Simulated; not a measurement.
**Molecular dynamics of C$_{2}$H$_{7}$B**

Input:

```yaml
crystal:
  periodic: [false, false, false]
  atoms:
    - { symbol: B, position_ang: [0.056386, 0.025257, 0.031613] }
    - { symbol: C, position_ang: [-0.002182, -0.017397, 1.596193] }
    - { symbol: H, position_ang: [-0.87797, -0.560066, 2.006843] }
    - { symbol: H, position_ang: [0.92761, -0.349103, 2.101995] }
    - { symbol: H, position_ang: [-0.161145, 1.050381, 1.893071] }
    - { symbol: C, position_ang: [1.388486, -0.002115, -0.792324] }
    - { symbol: H, position_ang: [1.464903, -1.053926, -1.166347] }
    - { symbol: H, position_ang: [1.36512, 0.622098, -1.709006] }
    - { symbol: H, position_ang: [2.314724, 0.198576, -0.216361] }
    - { symbol: H, position_ang: [-1.001331, 0.086194, -0.584976] }
basis:
  gaussian: { orbitals: def2-SVP }
hamiltonian:
  xc: pbe
  dispersion: d4
md:
  timestep: 0.5
  n_steps: 100
  ensemble: nve
  temperature: 1500.0
  initial_velocities: maxwell_boltzmann
  seed: 277743
```

Launched with:

```bash
$ dft run input.yaml --threads 1 --pin off --max-ram 2048MiB --backend cpu --events-out ev --progress --plain --runs-dir out
```

It starts from a relaxed structure.

Output, in part (step lines, the closing report, with atoms numbered from 0):

```
md step     0: t =     0.00 fs  T =  1500.0 K  F+E_penalty+E_count = -2857.92110124 eV  E_kin = 1.551120 eV  conserved = -2856.36998126 eV  (26 SCF iters)
[... lines left out ...]
Total energy: -2857.47729012 eV, -105.0103535442 hartree
Atom 0 at     0.089822    -0.223611     0.034469 Å, force     0.446950    -0.046705     1.589327 eV/Å
Atom 1 at    -0.049090     0.184681     1.561938 Å, force     0.379417    -0.933468    -0.219088 eV/Å
Atom 2 at    -1.021540    -0.086955     2.058516 Å, force     0.559745     0.259739    -0.167044 eV/Å
Atom 3 at     0.719157    -0.637318     1.881961 Å, force    -0.837116     0.814537    -0.040591 eV/Å
Atom 4 at     0.381398     1.149217     1.905817 Å, force    -0.181220    -0.058571    -0.021652 eV/Å
Atom 5 at     1.354481     0.082949    -0.797585 Å, force     0.683875     0.665316     0.580226 eV/Å
Atom 6 at     1.223788     0.166585    -1.890185 Å, force     0.132305     0.055489    -0.108745 eV/Å
Atom 7 at     2.067073     0.877192    -0.345972 Å, force    -0.780417    -1.011736    -0.783903 eV/Å
Atom 8 at     1.729565    -0.974065    -0.623372 Å, force     0.476146     0.538402    -0.223623 eV/Å
Atom 9 at    -0.461977    -1.253075    -0.221314 Å, force    -0.879686    -0.283003    -0.604908 eV/Å
Dipole moment:     0.104992     0.016485     0.021640 e Å
```

The steps, from the saved trajectory:

```csv
time (fs),T (K),potential energy less start (eV),conserved less start (meV/atom)
0,1500,0.000,0.00
1.5,1187,0.330,0.55
3,817,0.716,0.91
4.5,823,0.706,0.56
6,834,0.693,0.35
7.5,588,0.949,0.63
9,456,1.090,0.95
10.5,740,0.790,0.42
12,881,0.643,0.32
13.5,748,0.786,0.78
15,808,0.722,0.67
16.5,976,0.545,0.36
18,887,0.638,0.47
19.5,716,0.820,0.88
21,875,0.652,0.55
22.5,1015,0.503,0.23
24,794,0.736,0.68
25.5,690,0.846,0.84
27,882,0.644,0.42
28.5,903,0.621,0.34
30,675,0.861,0.79
31.5,716,0.819,0.83
33,1072,0.446,0.35
34.5,1179,0.336,0.32
36,1026,0.498,0.81
37.5,1094,0.426,0.60
39,1190,0.324,0.31
40.5,964,0.559,0.51
42,686,0.851,0.89
43.5,756,0.776,0.62
45,899,0.625,0.38
46.5,826,0.704,0.65
48,834,0.697,0.81
49.5,1053,0.465,0.29
```

The run went to its last step. The conserved energy stayed within 0.98 meV per atom of its start (net change 0.22 meV per atom), so the integration is sound. A run of 0.05 ps of so small a system gives no equilibrium averages.

The same pairs are bonded in the first frame and the last. Pairs count as bonded within 1.25 times the sum of covalent radii (0.12 Å more for H–H).

Last frame:

```xyz
10
Properties=species:S:1:pos:R:3
B 0.090 -0.224 0.035
C -0.049 0.185 1.562
H -1.022 -0.087 2.058
H 0.719 -0.637 1.882
H 0.381 1.149 1.906
C 1.355 0.083 -0.798
H 1.224 0.167 -1.890
H 2.067 0.877 -0.346
H 1.730 -0.974 -0.623
H -0.462 -1.253 -0.221
```

Time of the run: 3.1 min on 1 thread of Arm Neoverse V1, on a shared host, peak memory 0.13 GiB.
